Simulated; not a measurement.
**Molecular dynamics of AlBFH$_{3}$**

Input file:

```yaml
crystal:
  periodic: [false, false, false]
  atoms:
    - { symbol: B, position_ang: [-0.835731, 0.590055, -0.799463] }
    - { symbol: Al, position_ang: [0.441607, -0.486733, 0.718251] }
    - { symbol: F, position_ang: [1.578741, -1.766575, 0.360483] }
    - { symbol: H, position_ang: [-1.072609, 1.74108, -0.44278] }
    - { symbol: H, position_ang: [-1.260315, -0.00113, -1.829734] }
    - { symbol: H, position_ang: [0.566478, -0.613067, 2.310198] }
basis:
  gaussian: { orbitals: "6-31G" }
hamiltonian:
  xc: b3lyp
md:
  timestep: 0.5
  n_steps: 150
  ensemble: nvt_nose_hoover
  temperature: 700.0
  initial_velocities: maxwell_boltzmann
  seed: 387219
```

Run as:

```bash
$ dft run input.yaml --threads 1 --pin off --max-ram 2048MiB --backend cpu --events-out ev --progress --plain --runs-dir out
```

It goes on from the last frame of an earlier run, with new velocities.

Output, in part (one step line in 3, the closing report, with atoms numbered from 0):

```
md step     0: t =     0.00 fs  T =   700.0 K  F+E_penalty+E_count = -10037.98706802 eV  E_kin = 0.361928 eV  conserved = -10037.62514002 eV  (22 SCF iters)
md step     3: t =     1.50 fs  T =   664.6 K  F+E_penalty+E_count = -10037.96889408 eV  E_kin = 0.343609 eV  conserved = -10037.62528610 eV  (23 SCF iters)
md step     6: t =     3.00 fs  T =   622.9 K  F+E_penalty+E_count = -10037.94736030 eV  E_kin = 0.322048 eV  conserved = -10037.62532310 eV  (23 SCF iters)
md step     9: t =     4.50 fs  T =   585.4 K  F+E_penalty+E_count = -10037.92755712 eV  E_kin = 0.302678 eV  conserved = -10037.62491303 eV  (23 SCF iters)
md step    12: t =     6.00 fs  T =   634.1 K  F+E_penalty+E_count = -10037.95308189 eV  E_kin = 0.327875 eV  conserved = -10037.62528648 eV  (23 SCF iters)
md step    15: t =     7.50 fs  T =   704.1 K  F+E_penalty+E_count = -10037.98929485 eV  E_kin = 0.364039 eV  conserved = -10037.62540044 eV  (23 SCF iters)
md step    18: t =     9.00 fs  T =   766.9 K  F+E_penalty+E_count = -10038.02147509 eV  E_kin = 0.396529 eV  conserved = -10037.62516042 eV  (23 SCF iters)
md step    21: t =    10.50 fs  T =   847.6 K  F+E_penalty+E_count = -10038.06365384 eV  E_kin = 0.438220 eV  conserved = -10037.62570711 eV  (23 SCF iters)
md step    24: t =    12.00 fs  T =   837.6 K  F+E_penalty+E_count = -10038.05839834 eV  E_kin = 0.433075 eV  conserved = -10037.62561942 eV  (23 SCF iters)
md step    27: t =    13.50 fs  T =   741.1 K  F+E_penalty+E_count = -10038.00816318 eV  E_kin = 0.383154 eV  conserved = -10037.62529289 eV  (23 SCF iters)
md step    30: t =    15.00 fs  T =   630.3 K  F+E_penalty+E_count = -10037.95089445 eV  E_kin = 0.325897 eV  conserved = -10037.62525975 eV  (23 SCF iters)
md step    33: t =    16.50 fs  T =   524.3 K  F+E_penalty+E_count = -10037.89603484 eV  E_kin = 0.271085 eV  conserved = -10037.62520843 eV  (23 SCF iters)
md step    36: t =    18.00 fs  T =   436.3 K  F+E_penalty+E_count = -10037.85053374 eV  E_kin = 0.225584 eV  conserved = -10037.62523237 eV  (23 SCF iters)
md step    39: t =    19.50 fs  T =   365.3 K  F+E_penalty+E_count = -10037.81379262 eV  E_kin = 0.188866 eV  conserved = -10037.62526362 eV  (22 SCF iters)
md step    42: t =    21.00 fs  T =   338.8 K  F+E_penalty+E_count = -10037.79937173 eV  E_kin = 0.175172 eV  conserved = -10037.62462223 eV  (22 SCF iters)
md step    45: t =    22.50 fs  T =   485.5 K  F+E_penalty+E_count = -10037.87546248 eV  E_kin = 0.251005 eV  conserved = -10037.62502595 eV  (23 SCF iters)
md step    48: t =    24.00 fs  T =   710.9 K  F+E_penalty+E_count = -10037.99257885 eV  E_kin = 0.367582 eV  conserved = -10037.62582792 eV  (23 SCF iters)
md step    51: t =    25.50 fs  T =   824.4 K  F+E_penalty+E_count = -10038.05067978 eV  E_kin = 0.426226 eV  conserved = -10037.62562484 eV  (23 SCF iters)
md step    54: t =    27.00 fs  T =   846.2 K  F+E_penalty+E_count = -10038.06133616 eV  E_kin = 0.437513 eV  conserved = -10037.62532894 eV  (22 SCF iters)
md step    57: t =    28.50 fs  T =   852.8 K  F+E_penalty+E_count = -10038.06434396 eV  E_kin = 0.440936 eV  conserved = -10037.62521341 eV  (22 SCF iters)
md step    60: t =    30.00 fs  T =   882.9 K  F+E_penalty+E_count = -10038.07965113 eV  E_kin = 0.456479 eV  conserved = -10037.62523973 eV  (23 SCF iters)
md step    63: t =    31.50 fs  T =   913.7 K  F+E_penalty+E_count = -10038.09606071 eV  E_kin = 0.472403 eV  conserved = -10037.62594490 eV  (23 SCF iters)
md step    66: t =    33.00 fs  T =   799.8 K  F+E_penalty+E_count = -10038.03691641 eV  E_kin = 0.413534 eV  conserved = -10037.62582438 eV  (23 SCF iters)
md step    69: t =    34.50 fs  T =   614.6 K  F+E_penalty+E_count = -10037.93958219 eV  E_kin = 0.317747 eV  conserved = -10037.62438041 eV  (22 SCF iters)
md step    72: t =    36.00 fs  T =   647.4 K  F+E_penalty+E_count = -10037.95735191 eV  E_kin = 0.334729 eV  conserved = -10037.62527245 eV  (23 SCF iters)
md step    75: t =    37.50 fs  T =   727.6 K  F+E_penalty+E_count = -10037.99940837 eV  E_kin = 0.376199 eV  conserved = -10037.62598959 eV  (22 SCF iters)
md step    78: t =    39.00 fs  T =   658.4 K  F+E_penalty+E_count = -10037.96292399 eV  E_kin = 0.340403 eV  conserved = -10037.62543024 eV  (22 SCF iters)
md step    81: t =    40.50 fs  T =   542.2 K  F+E_penalty+E_count = -10037.90220132 eV  E_kin = 0.280320 eV  conserved = -10037.62491030 eV  (22 SCF iters)
md step    84: t =    42.00 fs  T =   511.4 K  F+E_penalty+E_count = -10037.88612195 eV  E_kin = 0.264436 eV  conserved = -10037.62484488 eV  (24 SCF iters)
md step    87: t =    43.50 fs  T =   578.5 K  F+E_penalty+E_count = -10037.92120682 eV  E_kin = 0.299111 eV  conserved = -10037.62542403 eV  (22 SCF iters)
md step    90: t =    45.00 fs  T =   600.9 K  F+E_penalty+E_count = -10037.93316251 eV  E_kin = 0.310715 eV  conserved = -10037.62599035 eV  (22 SCF iters)
md step    93: t =    46.50 fs  T =   475.1 K  F+E_penalty+E_count = -10037.86691035 eV  E_kin = 0.245640 eV  conserved = -10037.62502869 eV  (22 SCF iters)
md step    96: t =    48.00 fs  T =   433.0 K  F+E_penalty+E_count = -10037.84406750 eV  E_kin = 0.223856 eV  conserved = -10037.62417583 eV  (21 SCF iters)
md step    99: t =    49.50 fs  T =   652.6 K  F+E_penalty+E_count = -10037.95849738 eV  E_kin = 0.337431 eV  conserved = -10037.62532684 eV  (22 SCF iters)
md step   102: t =    51.00 fs  T =   893.9 K  F+E_penalty+E_count = -10038.08318668 eV  E_kin = 0.462165 eV  conserved = -10037.62573213 eV  (23 SCF iters)
md step   105: t =    52.50 fs  T =  1023.6 K  F+E_penalty+E_count = -10038.14937275 eV  E_kin = 0.529253 eV  conserved = -10037.62533226 eV  (22 SCF iters)
md step   108: t =    54.00 fs  T =  1116.9 K  F+E_penalty+E_count = -10038.19694727 eV  E_kin = 0.577497 eV  conserved = -10037.62510934 eV  (22 SCF iters)
md step   111: t =    55.50 fs  T =  1223.0 K  F+E_penalty+E_count = -10038.25179094 eV  E_kin = 0.632345 eV  conserved = -10037.62543400 eV  (23 SCF iters)
md step   114: t =    57.00 fs  T =  1255.1 K  F+E_penalty+E_count = -10038.26893441 eV  E_kin = 0.648916 eV  conserved = -10037.62614706 eV  (23 SCF iters)
md step   117: t =    58.50 fs  T =  1057.6 K  F+E_penalty+E_count = -10038.16678810 eV  E_kin = 0.546829 eV  conserved = -10037.62601366 eV  (22 SCF iters)
md step   120: t =    60.00 fs  T =   711.3 K  F+E_penalty+E_count = -10037.98635326 eV  E_kin = 0.367771 eV  conserved = -10037.62448005 eV  (23 SCF iters)
md step   123: t =    61.50 fs  T =   552.4 K  F+E_penalty+E_count = -10037.90470568 eV  E_kin = 0.285627 eV  conserved = -10037.62485856 eV  (24 SCF iters)
md step   126: t =    63.00 fs  T =   514.4 K  F+E_penalty+E_count = -10037.88612417 eV  E_kin = 0.265972 eV  conserved = -10037.62585178 eV  (24 SCF iters)
md step   129: t =    64.50 fs  T =   370.3 K  F+E_penalty+E_count = -10037.81093660 eV  E_kin = 0.191448 eV  conserved = -10037.62514941 eV  (23 SCF iters)
md step   132: t =    66.00 fs  T =   254.7 K  F+E_penalty+E_count = -10037.75041946 eV  E_kin = 0.131690 eV  conserved = -10037.62439634 eV  (20 SCF iters)
md step   135: t =    67.50 fs  T =   344.0 K  F+E_penalty+E_count = -10037.79692838 eV  E_kin = 0.177880 eV  conserved = -10037.62476381 eV  (22 SCF iters)
md step   138: t =    69.00 fs  T =   553.1 K  F+E_penalty+E_count = -10037.90580523 eV  E_kin = 0.285987 eV  conserved = -10037.62566269 eV  (23 SCF iters)
md step   141: t =    70.50 fs  T =   660.5 K  F+E_penalty+E_count = -10037.96143910 eV  E_kin = 0.341505 eV  conserved = -10037.62598894 eV  (23 SCF iters)
md step   144: t =    72.00 fs  T =   599.6 K  F+E_penalty+E_count = -10037.92888094 eV  E_kin = 0.310042 eV  conserved = -10037.62512500 eV  (23 SCF iters)
md step   147: t =    73.50 fs  T =   567.2 K  F+E_penalty+E_count = -10037.91155095 eV  E_kin = 0.293274 eV  conserved = -10037.62479211 eV  (23 SCF iters)
md step   150: t =    75.00 fs  T =   638.0 K  F+E_penalty+E_count = -10037.94865484 eV  E_kin = 0.329848 eV  conserved = -10037.62559070 eV  (22 SCF iters)
Total energy: -10037.94890749 eV, -368.8878183840 hartree
Atom 0 at    -0.792566     0.510204    -0.830156 Å, force     0.482013    -1.110047    -0.608618 eV/Å
Atom 1 at     0.493799    -0.466778     0.835693 Å, force    -1.099369     0.251938    -1.263708 eV/Å
Atom 2 at     1.505895    -1.751374     0.236355 Å, force    -0.143886     0.466657     0.447794 eV/Å
Atom 3 at    -1.523984     1.423681    -0.902308 Å, force    -0.180036     0.884194     0.896085 eV/Å
Atom 4 at    -0.928278     0.009138    -1.945819 Å, force     0.579378    -0.355606     0.636542 eV/Å
Atom 5 at     0.198838    -0.270240     2.410863 Å, force     0.361900    -0.137136    -0.108095 eV/Å
Dipole moment:    -0.161156     0.371867     0.117667 e Å
```

All steps were run. The conserved energy stayed within 0.19 meV per atom of its start (net change -0.075 meV per atom), so the integration is sound. A run of 0.075 ps of so small a system gives no equilibrium averages. Limits of this set-up: no polarisation functions.

The same pairs are bonded in the first frame and the last. Pairs count as bonded within 1.25 times the sum of covalent radii (0.12 Å more for H–H).

Last frame:

```xyz
6
Properties=species:S:1:pos:R:3
B -0.793 0.510 -0.830
Al 0.494 -0.467 0.836
F 1.506 -1.751 0.236
H -1.524 1.424 -0.902
H -0.928 0.009 -1.946
H 0.199 -0.270 2.411
```

The run took 2.4 min on 1 thread of Intel(R) Xeon(R) CPU @ 2.60GHz (Ice Lake), on a shared host, peak memory 0.11 GiB.
